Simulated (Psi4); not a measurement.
**wB97X/cc-pVDZ run of C5H6 (pent-3-en-1-yne)**

Aim: the vertical ionisation energy of C5H6 (pent-3-en-1-yne) at wB97X/cc-pVDZ, from 2 runs. 

The results are computed with Psi4 1.11.

## (1) Starting point

C5H6: 11 atoms, total charge 0, spin state singlet. As SMILES, `C#C/C=C/C`. The shape is that of a PBE0-D4/def2-TZVP optimisation.

Bond lengths: C1–C2 1.204 Å, C2–C3 1.417 Å, C3–C4 1.335 Å, C4–C5 1.485 Å, C1–H6 1.064 Å, C3–H7 1.088 Å, C4–H8 1.087 Å, C5–H9 1.091 Å, C5–H10 1.095 Å, C5–H11 1.095 Å. Some angles: C1–C2–C3 178.4°, C2–C3–C4 124.1°, C3–C4–C5 124.4°, C2–C1–H6 179.5°, C2–C3–H7 116.4°, C4–C3–H7 119.5°, C3–C4–H8 118.4°, C5–C4–H8 117.2°, C4–C5–H9 111.7°, C4–C5–H10 110.9°.

## (2) Energy and forces at wB97X/cc-pVDZ

c5h6.xyz

```xyz
11
C5H6
C     -1.516600     1.700600     2.003600
C     -0.739100     1.143700     1.272900
C      0.204200     0.511000     0.426200
C     -0.092900    -0.483100    -0.413900
C      0.889700    -1.151100    -1.304600
H     -2.210500     2.187700     2.646400
H      1.227200     0.877200     0.483800
H     -1.121000    -0.834000    -0.456000
H      1.889700    -0.729500    -1.189400
H      0.593600    -1.055200    -2.354300
H      0.941200    -2.224300    -1.094000
```

job.py

```python
import psi4

psi4.set_memory('1600 MB')
psi4.set_num_threads(1)
psi4.core.set_output_file('output.dat', False)

with open('c5h6.xyz') as f:
    atoms = ''.join(f.readlines()[2:])
m = psi4.geometry('0 1\n' + atoms + 'symmetry c1')

psi4.set_options({
    'basis': 'cc-pVDZ',
    'reference': 'rks',
    'puream': True,
    'e_convergence': 1e-09,
    'd_convergence': 1e-08,
    'scf_type': 'pk',
    'dft_radial_points': 99,
    'dft_spherical_points': 590,
})

E, wfn = psi4.gradient('wb97x', return_wfn=True)
psi4.oeprop(wfn, 'LOWDIN_CHARGES', 'WIBERG_LOWDIN_INDICES', 'MULLIKEN_CHARGES')
print('gradient / Eh bohr^-1')
print(E.np.round(6))
print(f'energy = {wfn.energy():.10f} Eh')
```

Command:

```
$ python job.py
```

output.dat (excerpt; [...] marks lines left out):

```text
[...]
  Running in c1 symmetry.
[...]
  Nuclear repulsion =  138.745127842496515
[...]
  Multiplicity = 1
[...]
  Nalpha       = 18
  Nbeta        = 18
[...]
    Number of basis functions: 100
[...]
   @RKS iter   1:  -193.84872502251247   -8.47489e-01   5.02116e-03 ADIIS/DIIS
[...]
   @RKS iter  12:  -194.00377975343110   -5.71276e-12   8.36226e-09 DIIS
[...]
    Orbital Energies [Eh]
    ---------------------
    Doubly Occupied:
       1A    -10.288299     2A    -10.287365     3A    -10.275338
       4A    -10.271886     5A    -10.263652     6A     -0.950865
       7A     -0.882751     8A     -0.821234     9A     -0.706694
      10A     -0.645330    11A     -0.600207    12A     -0.552584
      13A     -0.531440    14A     -0.495873    15A     -0.468628
      16A     -0.436267    17A     -0.374755    18A     -0.327449
[...]
  @RKS Final Energy:  -194.00377975343110
   => Energetics <=
    Nuclear Repulsion Energy =            138.7451278424965153
    One-Electron Energy =                -533.8274445493622125
    Two-Electron Energy =                 221.1937488235352589
    DFT Exchange-Correlation Energy =     -20.1152118701006799
    Empirical Dispersion Energy =           0.0000000000000000
    VV10 Nonlocal Energy =                  0.0000000000000000
    Total Energy =                       -194.0037797534311039
[...]
 Multipole Moments:
 ------------------------------------------------------------------------------------
     Multipole            Electronic (a.u.)      Nuclear  (a.u.)        Total (a.u.)
 ------------------------------------------------------------------------------------
 L = 1.  Multiply by 2.5417464519 to convert [e a0] to [Debye]
 Dipole X            :         -2.2642180            2.4065960            0.1423780
 Dipole Y            :          3.0000096           -3.2732070           -0.2731974
 Dipole Z            :          3.4071747           -3.6999804           -0.2928056
 Magnitude           :                                                    0.4250217
[...]
  -Total Gradient:
     Atom            X                  Y                   Z
    ------   -----------------  -----------------  -----------------
       1        0.005696871551    -0.003779260612    -0.005069714621
       2       -0.000718679297     0.000897375926     0.001020213575
       3       -0.006215878569     0.004188412071     0.005601189374
       4        0.000103351443    -0.000997414627    -0.000931611884
       5       -0.000226900819     0.001067136217     0.001037133685
       6        0.005020688641    -0.003527862334    -0.004657562240
       7       -0.005398220867    -0.001916684649    -0.000289946929
       8        0.006070674465     0.002006008538     0.000182033534
       9       -0.005355432180    -0.002155750286    -0.000529571728
      10        0.001336071401    -0.000636654555     0.004778614262
      11       -0.000306661638     0.004854125231    -0.001142915960
[...]
  Mulliken Charges: (a.u.)
   Center  Symbol    Alpha    Beta     Spin     Total
       1     C     3.22305  3.22305  0.00000 -0.44611
       2     C     2.78731  2.78731  0.00000  0.42539
       3     C     3.04049  3.04049  0.00000 -0.08097
       4     C     3.03363  3.03363  0.00000 -0.06726
       5     C     2.99764  2.99764  0.00000  0.00472
       6     H     0.50060  0.50060  0.00000 -0.00119
       7     H     0.48825  0.48825  0.00000  0.02350
       8     H     0.49617  0.49617  0.00000  0.00767
       9     H     0.48436  0.48436  0.00000  0.03128
      10     H     0.47426  0.47426  0.00000  0.05149
      11     H     0.47426  0.47426  0.00000  0.05149
[...]
```

Standard output:

```text
gradient / Eh bohr^-1
[[ 0.005697 -0.003779 -0.00507 ]
 [-0.000719  0.000897  0.00102 ]
 [-0.006216  0.004188  0.005601]
 [ 0.000103 -0.000997 -0.000932]
 [-0.000227  0.001067  0.001037]
 [ 0.005021 -0.003528 -0.004658]
 [-0.005398 -0.001917 -0.00029 ]
 [ 0.006071  0.002006  0.000182]
 [-0.005355 -0.002156 -0.00053 ]
 [ 0.001336 -0.000637  0.004779]
 [-0.000307  0.004854 -0.001143]]
energy = -194.0037797534 Eh
```

It took 53 s on 1 thread of Intel Xeon Platinum 8488C (Sapphire Rapids), shared host; peak memory 0.92 GiB.

## (3) The doublet cation: the energy at U-wB97X/cc-pVDZ

job.dat

```
memory 1600 mb

molecule mol {
  1 2
  C     -1.516600     1.700600     2.003600
  C     -0.739100     1.143700     1.272900
  C      0.204200     0.511000     0.426200
  C     -0.092900    -0.483100    -0.413900
  C      0.889700    -1.151100    -1.304600
  H     -2.210500     2.187700     2.646400
  H      1.227200     0.877200     0.483800
  H     -1.121000    -0.834000    -0.456000
  H      1.889700    -0.729500    -1.189400
  H      0.593600    -1.055200    -2.354300
  H      0.941200    -2.224300    -1.094000
  symmetry c1
}

set reference uks
set puream true
set e_convergence 1e-09
set d_convergence 1e-08
set scf_type pk
set dft_radial_points 99
set dft_spherical_points 590
set maxiter 100

e_tot, wfn = energy('wb97x/cc-pVDZ', return_wfn=True)
oeprop(wfn, 'WIBERG_LOWDIN_INDICES', 'LOWDIN_CHARGES', 'DIPOLE')
```

Command:

```
$ psi4 -n 1 job.dat job.out
```

job.out (excerpt; [...] marks lines left out):

```text
[...]
  Running in c1 symmetry.
[...]
  Nuclear repulsion =  138.745127842496515
[...]
  Multiplicity = 2
[...]
  Nalpha       = 18
  Nbeta        = 17
[...]
    Number of basis functions: 100
[...]
   @UKS iter   1:  -193.59639908376474   -5.95163e-01   3.58965e-03 DIIS/ADIIS
[...]
   @UKS iter  17:  -193.67833948925164   -6.67910e-12   7.92830e-09 DIIS
[...]
   @S^2 Observed:                7.798298372E-01
[...]
    Orbital Energies [Eh]
    ---------------------
    Alpha Occupied:
       1A    -10.554548     2A    -10.546257     3A    -10.537224
       4A    -10.525871     5A    -10.466496     6A     -1.204636
       7A     -1.135525     8A     -1.051518     9A     -0.938452
      10A     -0.882106    11A     -0.841372    12A     -0.780887
      13A     -0.741329    14A     -0.708206    15A     -0.683990
      16A     -0.676727    17A     -0.623426    18A     -0.590276
    Alpha Virtual:
      19A     -0.185291    20A     -0.090645    21A     -0.019720
      22A     -0.003820    23A      0.006205    24A      0.021038
      25A      0.047771    26A      0.069047    27A      0.075275
[...]
  @UKS Final Energy:  -193.67833948925164
   => Energetics <=
    Nuclear Repulsion Energy =            138.7451278424965153
    One-Electron Energy =                -525.3914284366824177
    Two-Electron Energy =                 212.9311288849167454
    DFT Exchange-Correlation Energy =     -19.9631677799824878
    Empirical Dispersion Energy =           0.0000000000000000
    VV10 Nonlocal Energy =                  0.0000000000000000
    Total Energy =                       -193.6783394892516412
[...]
 Multipole Moments:
 ------------------------------------------------------------------------------------
     Multipole            Electronic (a.u.)      Nuclear  (a.u.)        Total (a.u.)
 ------------------------------------------------------------------------------------
 L = 1.  Multiply by 2.5417464519 to convert [e a0] to [Debye]
 Dipole X            :         -2.6701072            2.4065960           -0.2635112
 Dipole Y            :          3.2942085           -3.2732070            0.0210016
 Dipole Z            :          3.7919539           -3.6999804            0.0919735
 Magnitude           :                                                    0.2798899
[...]
```

Run time: 61 s. Hardware: 1 thread of Intel Xeon Platinum 8488C (Sapphire Rapids), shared host; peak memory 0.92 GiB.

## (4) Summary of results

Level: wB97X/cc-pVDZ.

```
                                          quantity          value
                        singlet C5H6: total energy  -194.00378 Eh
                       singlet C5H6: dipole moment         1.08 D
                         singlet C5H6: HOMO energy       -8.91 eV
                         singlet C5H6: LUMO energy        1.71 eV
                       singlet C5H6: HOMO–LUMO gap       10.62 eV
            singlet C5H6: largest force on an atom     0.481 eV/Å
                      doublet cation: total energy  -193.67834 Eh
doublet cation: HOMO energy (highest over α and β)      -16.06 eV
 doublet cation: LUMO energy (lowest over α and β)       -8.78 eV
                              doublet cation: ⟨S²⟩          0.780
vertical ionisation energy (to the doublet cation)       8.856 eV
```

What this shows: The vertical ionisation energy comes to 8.86 eV (204 kcal/mol). The largest force (singlet C5H6) is 0.48 eV/Å: the shape isn't a stationary point for this species at this level. −ε(HOMO) before ionisation, 8.91 eV, is 0.05 eV above this ionisation energy.
